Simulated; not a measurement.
Input:

Input:
```yaml
crystal:
  periodic: [false, false, false]
  atoms:
    - {symbol: Si, position_ang: [0.00036277, -0.01963270, -0.01435833]}
    - {symbol: H, position_ang: [0.22202844, 1.45387800, -0.01707506]}
    - {symbol: H, position_ang: [-1.34114628, 0.18204703, 0.60167685]}
    - {symbol: H, position_ang: [1.34770681, -0.22502410, -0.61704273]}
    - {symbol: H, position_ang: [-0.21621791, -1.49343872, 0.00090632]}
basis:
  gaussian:
    orbitals: def2-TZVP
hamiltonian:
  xc: b3lyp
  dispersion: d3bj
magnetization: {spin_polarized: true, initial_magnetization: 2}
relax: {f_tol: 0.002, max_steps: 150}
```

### Question
Predict the final energy of this triplet SiH4.

### Answer
-291.75729 Eh (B3LYP-D3(BJ)/def2-TZVP). This is the triplet (⟨S²⟩ = 2.01), relaxed from the near-planar start to a square-pyramidal structure not checked by frequencies; silane's ground state is the tetrahedral singlet. The basis has 61 functions.
